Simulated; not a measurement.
Job for the program: R-PBE/def2-TZVPPD on CH2O (SMILES C=O) with ghost functions, monomers drawn apart or pushed together. Files ending in .json are basis or fitting sets from the Basis Set Exchange.

Input:
```yaml
crystal:
  periodic: [false, false, false]
  atoms:
    - {symbol: C, position_ang: [-0.47979661, -0.19973612, 5.16571760]}
    - {symbol: O, position_ang: [-0.32217708, -1.34833909, 4.84274734]}
    - {symbol: H, position_ang: [-0.60930747, 0.08529619, 6.22748020]}
    - {symbol: H, position_ang: [-0.50067069, 0.60958933, 4.41567792]}
basis:
  gaussian:
    orbitals: def2-TZVPPD.json
    ghost_atoms:
      - {symbol: N, position_ang: [-0.05692453, 0.16448424, 0.15110072]}
      - {symbol: H, position_ang: [-0.80001703, -0.01164983, -0.51524116]}
      - {symbol: H, position_ang: [0.81461238, 0.16826625, -0.36619049]}
      - {symbol: H, position_ang: [-0.02845037, -0.62286542, 0.79312355]}
hamiltonian:
  xc: {name: PBE}
scf: {lower_state_search: off}
```

Program output:

```
WARN dft: RAYON_NUM_THREADS=1 ignored (pool sized by the plan → 1); use --threads N
Functional definition: PBE
these checks for a lower state are left out or cut short: stability, starts, cluster_reference, orbital_swaps, neighbouring_geometries, increment
integrals: 0.06 GiB planned
809 factors; their error is unknown
mean field: 0.58 GiB planned
mean field evaluation 1: about -3109.5547 eV, gradient 4.6e1 eV
mean field evaluation 2: about -3094.7291 eV, gradient 9.8e1 eV
mean field evaluation 4: about -3113.5190 eV, gradient 4.6e0 eV
mean field evaluation 8: about -3113.5646 eV, gradient 1.2e-2 eV
mean field evaluation 16: about -3113.5505 eV, gradient 1.0e-5 eV
mean field -3113.55053774 eV, -114.4208718216 hartree, gradient 6.8e-7 eV, S^2 0.000000; 0 other end points of the search recorded, 0 dependent functions left out
reference -3113.55057824 eV, -114.4208733100 hartree; 8, 8 occupied and 191, 191 virtual orbitals, 809 factors
Total energy: -3113.55057824 eV, -114.4208733100 hartree
Checks for a lower state left out: stability, starts, cluster_reference, orbital_swaps, neighbouring_geometries, increment
```

Self-consistency was reached.

Cost: around 1.3 core-seconds (rough).
